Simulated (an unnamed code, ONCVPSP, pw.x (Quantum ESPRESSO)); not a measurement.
**What a changed setting does to a pw.x run (fcc Ra)**

Potential: optimised norm-conserving Vanderbilt (ONCV), ONCVPSP 4.0.1.1 (patched build), PBE; core [Xe] 4f14 5d10, reference 6s2 6p6 7s2; waves: 6s+7s: rc 3.00 bohr, ncon 4, nbas 9, qcut 5.2 1/bohr, 3 projectors, debl 2.3 Ha; 6p: rc 3.50 bohr, ncon 3, nbas 8, qcut 3.2 1/bohr, 2 projectors, debl 2.9 Ha; d scattering state at 0.04 Ha: rc 2.65 bohr, ncon 4, nbas 8, qcut 3.9 1/bohr, 1 projector; local part: polynomial inside 2.45 bohr (lpopt 5, dvloc0 4 Ha); core correction: polynomial model core, fcfact 0.3. In the d channel the program set the typed energies aside and used 0.050 Ha.

The reference run (k-mesh 9³, cutoffs 50/200 Ry, Fermi–Dirac 0.01 Ry, mixing_beta 0.4, conv_thr 1e-9, no spin) gives 0.47 GPa at 68.232 Å³/atom, where all-electron LAPW gives 0.38 GPa. This run, with its own iteration cap, changes degauss to 0.02.

```
&control
  calculation='scf', prefix='x', pseudo_dir='./', outdir='./tmp', tstress=.true., disk_io='none'
/
&system
  ibrav=0, nat=1, ntyp=1, ecutwfc=50, ecutrho=200, nbnd=12,
  occupations='smearing', smearing='fd', degauss=0.02
/
&electrons
  conv_thr=1e-09, mixing_beta=0.4, electron_maxstep=60
/
ATOMIC_SPECIES
Ra 1.0 Ra.UPF
CELL_PARAMETERS angstrom
  0.00000000 3.24329188 3.24329188
  3.24329188 0.00000000 3.24329188
  3.24329188 3.24329188 0.00000000
ATOMIC_POSITIONS crystal
Ra 0.0000 0.0000 0.0000
K_POINTS automatic
9 9 9 0 0 0
```

```bash
pw.x < Ra.scf.in > Ra.scf.out
```

Question: How does the run end?

Answer: It converges in 7 iterations; the free energy moves by -126.2 meV/atom and the pressure by +0.12 GPa. In a metal, with Fermi–Dirac smearing, F lies below its zero-width value by a term in the square of the width.

```
Message from routine setup:
     using ibrav=0 with symmetry is DISCOURAGED, use correct ibrav instead
     lattice parameter (alat)  =       8.6676  a.u.
     unit-cell volume          =     460.4524 (a.u.)^3
     number of electrons       =        10.00
     number of Kohn-Sham states=           12
     kinetic-energy cutoff     =      50.0000  Ry
     charge density cutoff     =     200.0000  Ry
     scf convergence threshold =      1.0E-09
     Exchange-correlation= PBE
     number of k points=    35  Fermi-Dirac smearing, width (Ry)=  0.0200
     iteration #  1     ecut=    50.00 Ry     beta= 0.40
     total energy              =     -62.33589302 Ry
     estimated scf accuracy    <       0.00120139 Ry
     iteration #  2     ecut=    50.00 Ry     beta= 0.40
     total energy              =     -62.33597479 Ry
     estimated scf accuracy    <       0.00022011 Ry
     iteration #  3     ecut=    50.00 Ry     beta= 0.40
     total energy              =     -62.33602292 Ry
     estimated scf accuracy    <       0.00001876 Ry
     iteration #  4     ecut=    50.00 Ry     beta= 0.40
     total energy              =     -62.33602467 Ry
     estimated scf accuracy    <       0.00000029 Ry
     iteration #  5     ecut=    50.00 Ry     beta= 0.40
     total energy              =     -62.33602471 Ry
     estimated scf accuracy    <       0.00000003 Ry
     iteration #  6     ecut=    50.00 Ry     beta= 0.40
     total energy              =     -62.33602471 Ry
     estimated scf accuracy    <       0.00000003 Ry
     iteration #  7     ecut=    50.00 Ry     beta= 0.40
     the Fermi energy is     6.0713 ev
!    total energy              =     -62.33602472 Ry
     estimated scf accuracy    <          1.7E-11 Ry
     smearing contrib. (-TS)   =      -0.02539471 Ry
     The total energy is F=E-TS. E is the sum of the following terms:
     one-electron contribution =     -10.72082376 Ry
     hartree contribution      =       7.78606146 Ry
     xc contribution           =     -21.97244215 Ry
     ewald contribution        =     -37.40342555 Ry
     convergence has been achieved in   7 iterations
          total   stress  (Ry/bohr**3)                   (kbar)     P=        5.89
     Message from routine punch:
     Nothing written, as per user request (disk_io='none')
```

The run took about 14 s on one core of a shared host (Neoverse-V1, 64 threads, 503 GiB, load 38).

Quantum ESPRESSO was version 7.5.
